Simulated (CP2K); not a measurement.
# NH3 (ammonia) at 4 levels

Wanted: a comparison of 4 runs (HF/3-21G, AM1, PM3, PM6) of NH3 (ammonia). 

The calculation is run with CP2K 2026.2.

5 further runs of the same task are left out: 2 that didn't finish, 3 set aside as unsound or not needed.

## Step 1: The molecule

The species is NH3 (4 atoms), meant as a singlet with charge 0. As SMILES, `N`. The N1–H4 distance was set to 1.519 Å, away from the relaxed value. At this shape a bond of the SMILES string is far longer than usual.

Bond lengths: N1–H2 1.013 Å, N1–H3 1.013 Å. Angles: H2–N1–H3 107.1°. A long bond or contact: N1–H4 1.519 Å.

## Step 2: A single-point energy at HF/3-21G (run 1)

The input, job.inp:

```
&global
    project_name job
    run_type ENERGY
    print_level MEDIUM
&end global

&force_eval
    method QS
    &dft
        basis_set_file_name ./3_21g.basis
        potential_file_name POTENTIAL
        charge 0
        multiplicity 1
        &qs
            method GAPW
            eps_default 1.0E-10
        &end qs
        &mgrid
            cutoff 280
            rel_cutoff 50
            ngrids 4
        &end mgrid
        &poisson
            periodic NONE
            poisson_solver MULTIPOLE
        &end poisson
        # self-consistent field
        &scf
            scf_guess ATOMIC
            eps_scf 1.0E-07
            max_scf 150
            added_mos 3
            &diagonalization
                algorithm STANDARD
            &end diagonalization
            &mixing
                method DIRECT_P_MIXING
                alpha 0.4
            &end mixing
        &end scf
        # functional
        &xc
            &xc_functional NONE
            &end xc_functional
            &hf
                fraction 1
                &screening
                    eps_schwarz 1.0E-10
                    screen_on_initial_p F
                &end screening
                &interaction_potential
                    potential_type COULOMB
                &end interaction_potential
                &memory
                    max_memory 1050
                &end memory
            &end hf
        &end xc
        &print
            &moments
                periodic F
                reference COM
                max_moment 1
            &end moments
            &mo ON
                energies T
                occupation_numbers T
                ndigits 6
                &each
                    qs_scf 0
                &end each
                add_last NUMERIC
            &end mo
            &lowdin ON
            &end lowdin
            &hirshfeld OFF
            &end hirshfeld
        &end print
    &end dft
    # structure
    &subsys
        # box in angstrom
        &cell
            abc [angstrom] 8.6 7.7 8.9
            periodic NONE
        &end cell
        &coord
            N     -0.338349     0.197060     0.537033
            H      0.222031    -0.354230     1.175283
            H     -1.155919    -0.354350     0.307193
            H      0.466920     0.354280    -0.741200
        &end coord
        &topology
            &center_coordinates
            &end center_coordinates
        &end topology
        &kind N
            basis_set 3-21G
            potential ALL
            lebedev_grid 194
            radial_grid 100
        &end kind
        &kind H
            basis_set 3-21G
            potential ALL
            lebedev_grid 194
            radial_grid 100
        &end kind
    &end subsys
&end force_eval
```

Launch:

```sh
$ OMP_NUM_THREADS=1 cp2k.psmp job.inp > job.out
```

What it wrote:

```text
CP2K| version string:                                       CP2K version 2026.2
[...]
 GLOBAL| Method name                                                        CP2K
[...]
 GLOBAL| Run type                                                         ENERGY
[...]
 DFT| Spin restricted Kohn-Sham (RKS) calculation                            RKS
 DFT| Multiplicity                                                             1
[...]
 DFT| Charge                                                                   0
[...]
 QS| Method:                                                                GAPW
[...]
 QS| Density cutoff [a.u.]:                                                140.0
[...]
 QS| Relative density cutoff [a.u.]:                                        25.0
[...]
                             - Atoms:                                          4
[...]
                             - Spherical basis functions:                     15
[...]
 Number of electrons:                                                         10
[...]
     1 P_Mix/Diag. 0.40E+00    0.2     0.47298549       -55.6144214986 -5.56E+01
[...]
    16 DIIS/Diag.  0.17E-06    0.1     0.00000006       -55.7789581808 -1.78E-13
  *** SCF run converged in    16 steps ***
[...]
  Overlap energy of the core charge distribution:               0.00000038508569
  Self energy of the core charge distribution:                -52.03099861979277
  Core Hamiltonian energy:                                     -5.96699306272030
  Hartree energy:                                              18.15290262431023
  Exchange-correlation energy:                                  0.00000000000000
  Hartree-Fock Exchange energy:                                -7.50262170934322
[...]
                     Mulliken Population Analysis
 #  Atom  Element  Kind  Atomic population                           Net charge
       1     N        1          7.690744                             -0.690744
       2     H        2          0.706266                              0.293734
       3     H        2          0.706281                              0.293719
       4     H        2          0.896709                              0.103291
 # Total charge                             10.000000                  0.000000
[...]
  Dipole moment [Debye]
    X=  0.2787812E+00 Y= -0.2027643E+01 Z= -0.4421200E+00  Total=      2.0939260
 ENERGY| Total FORCE_EVAL ( QS ) energy [hartree]            -55.778958180781913
[...]
```

Run time: 3 s. Hardware: 1 thread of Arm Neoverse V1, shared host; peak memory 0.36 GiB.

## Step 3: A single-point energy at AM1 (run 2)

The input, gas.inp:

```
&GLOBAL
  PROJECT_NAME gas
  RUN_TYPE ENERGY
  PRINT_LEVEL MEDIUM
&END GLOBAL

&FORCE_EVAL
  METHOD QUICKSTEP
  &DFT
    &QS
      METHOD AM1
      EPS_DEFAULT 1.0E-10
      &SE
        &COULOMB
          CUTOFF [angstrom] 50
          RC_RANGE [angstrom] 0
        &END COULOMB
        &EXCHANGE
          CUTOFF [angstrom] 50
          RC_RANGE [angstrom] 0
        &END EXCHANGE
      &END SE
    &END QS
    ! no periodic images
    &POISSON
      PERIODIC NONE
      POISSON_SOLVER ANALYTIC
    &END POISSON
    ! SCF settings
    &SCF
      SCF_GUESS ATOMIC
      EPS_SCF 1.0E-07
      MAX_SCF 80
      ADDED_MOS 4
      &DIAGONALIZATION
        ALGORITHM STANDARD
      &END DIAGONALIZATION
      &MIXING
        METHOD DIRECT_P_MIXING
        ALPHA 0.4
      &END MIXING
    &END SCF
    &PRINT
      &MOMENTS
        PERIODIC F
        REFERENCE COM
        MAX_MOMENT 1
      &END MOMENTS
      &MO ON
        ENERGIES T
        OCCUPATION_NUMBERS T
        NDIGITS 6
        &EACH
          QS_SCF 0
        &END EACH
        ADD_LAST NUMERIC
      &END MO
      &HIRSHFELD OFF
      &END HIRSHFELD
    &END PRINT
  &END DFT
  ! atoms, cell and kinds
  &SUBSYS
    &CELL
      ABC 17.6 16.7 17.9
      PERIODIC NONE
    &END CELL
    &COORD
      N      8.806151     8.547095     9.269992
      H      9.366531     7.995805     9.908241
      H      7.988581     7.995685     9.040151
      H      9.611420     8.704315     7.991758
    &END COORD
  &END SUBSYS
&END FORCE_EVAL
```

Launch:

```sh
$ OMP_NUM_THREADS=1 cp2k.psmp -i gas.inp > gas.out 2>&1
```

What it wrote:

```text
CP2K| version string:                                       CP2K version 2026.2
[...]
 GLOBAL| Method name                                                        CP2K
[...]
 GLOBAL| Run type                                                         ENERGY
[...]
 *** WARNING in qs_environment.F:2210 :: More added MOs requested than     ***
 *** available. The full set of unoccupied MOs will be used. Use           ***
 *** 'ADDED_MOS -1' to always use all available MOs and to get rid of this ***
[...]
                             - Atoms:                                          4
[...]
                             - Spherical basis functions:                      7
[...]
 Number of electrons:                                                          8
[...]
     1 P_Mix/Diag. 0.40E+00    0.0     0.73986307        -7.0042852874 -7.00E+00
[...]
    21 DIIS/Diag.  0.35E-07    0.0     0.00000002        -9.0401480912 -1.95E-14
  *** SCF run converged in    21 steps ***
  Core-core repulsion energy [eV]:                            167.82002753089813
  Core Hamiltonian energy [eV]:                              -393.16030004270692
  Two-electron integral energy [eV]:                          -41.30933463685457
  Electronic energy [eV]:                                    -413.81496736113422
  Total energy [eV]:                                         -245.99493983023606
  Atomic reference energy [eV]:                               248.27523653103162
  Heat of formation [kcal/mol]:                                52.58489530590892
[...]
 SE_DIPOLE| Moment [Debye]         -0.50587451       1.68791595       0.80274635
 SE_DIPOLE| Derivative [a.u.]       0.00000000       0.00000000       0.00000000
 ENERGY| Total FORCE_EVAL ( QS ) energy [hartree]             -9.040148091217572
[...]
```

Wall time 0.28 s (1 thread of Arm Neoverse V1, shared host).

Run 3 isn't shown in full; the table further down has it.

## Step 4: The energy at PM6 (run 4)

The input, calc.inp:

```
&FORCE_EVAL
   METHOD Quickstep
   &DFT
      ! Quickstep
      &QS
         METHOD PM6
         EPS_DEFAULT 1.0E-10
         &SE
            &COULOMB
               CUTOFF [angstrom] 50
               RC_RANGE [angstrom] 0
            &END
            &EXCHANGE
               CUTOFF [angstrom] 50
               RC_RANGE [angstrom] 0
            &END
         &END
      &END
      ! isolated system
      &POISSON
         PERIODIC NONE
         POISSON_SOLVER ANALYTIC
      &END
      &SCF
         SCF_GUESS ATOMIC
         EPS_SCF 1.0E-06
         MAX_SCF 50
         &OT
            MINIMIZER DIIS
            PRECONDITIONER FULL_ALL
         &END
         &OUTER_SCF
            EPS_SCF 1.0E-06
            MAX_SCF 10
         &END
      &END
      &PRINT
         &MOMENTS
            PERIODIC F
            REFERENCE COM
            MAX_MOMENT 1
         &END
         &MO_CUBES
            NLUMO 1
            NHOMO -1
            WRITE_CUBE F
         &END
         &HIRSHFELD OFF
         &END
      &END
   &END
   ! structure
   &SUBSYS
      &CELL
         ABC 11.6 10.7 11.9
         PERIODIC NONE
      &END
      &COORD
         UNIT bohr
         N     -0.6393869     0.3723894     1.0148453
         H      0.4195778    -0.6693977     2.2209630
         H     -2.1843703    -0.6696245     0.5805106
         H      0.8823509     0.6694922    -1.4006650
      &END
      &TOPOLOGY
         &CENTER_COORDINATES
         &END
      &END
   &END
&END

&GLOBAL
   PROJECT_NAME calc
   RUN_TYPE ENERGY
   PRINT_LEVEL MEDIUM
&END
```

Launch:

```sh
$ OMP_NUM_THREADS=1 cp2k.psmp calc.inp > calc.out
```

What it wrote:

```text
CP2K| version string:                                       CP2K version 2026.2
[...]
 GLOBAL| Method name                                                        CP2K
[...]
 GLOBAL| Run type                                                         ENERGY
[...]
                             - Atoms:                                          4
[...]
                             - Spherical basis functions:                      7
[...]
 Number of electrons:                                                          8
[...]
     1 OT DIIS     0.15E+00    0.0     0.77133788        -6.1331157198 -6.13E+00
[...]
    33 OT DIIS     0.15E+00    0.0     0.00000098        -8.0198267193 -1.36E-11
  *** SCF run converged in    33 steps ***
  Core-core repulsion energy [eV]:                            170.35356123212802
  Core Hamiltonian energy [eV]:                              -354.72056124176453
  Two-electron integral energy [eV]:                          -67.72716662573458
  Electronic energy [eV]:                                    -388.58414455463185
  Total energy [eV]:                                         -218.23058332250380
  Atomic reference energy [eV]:                               220.37053103103162
  Heat of formation [kcal/mol]:                                49.34837040013085
[...]
 SE_DIPOLE| Moment [Debye]         -0.89215670       2.00190588       1.41584009
 SE_DIPOLE| Derivative [a.u.]       0.00000000       0.00000000       0.00000000
 *** WARNING in qs_scf_post_se.F:140 :: Printing of MO cube files not ***
 *** implemented for Semi-Empirical method.                           ***
 ENERGY| Total FORCE_EVAL ( QS ) energy [hartree]             -8.019826719320761
[...]
```

Run time: 0.53 s. Hardware: 1 thread of Arm Neoverse V1, shared host.

## Step 5: The series

```csv
run,level,scheme,iteration cap,energy (Eh),dipole moment (D),wall time
1,HF/3-21G,GAPW,150,-55.778958,2.09,3 s
2,AM1,–,80,-9.040148,1.94,0.28 s
3,PM3,–,40,-7.584931,1.64,0.63 s
4,PM6,–,50,-8.019827,2.61,0.53 s
```

## Step 6: Results

| quantity | value |
| --- | --- |
| run 4: total energy | -8.01983 Eh |
| run 4: dipole moment | 2.61 D |
| run 4: heat of formation | 49.3 kcal/mol |

In words: The dipole moment (its size) runs from 1.64 D (PM3) to 2.61 D (PM6). Force-field and semi-empirical energies have zeros of their own, so their totals don't compare. All runs together took 4.4 s, the longest 3 s.
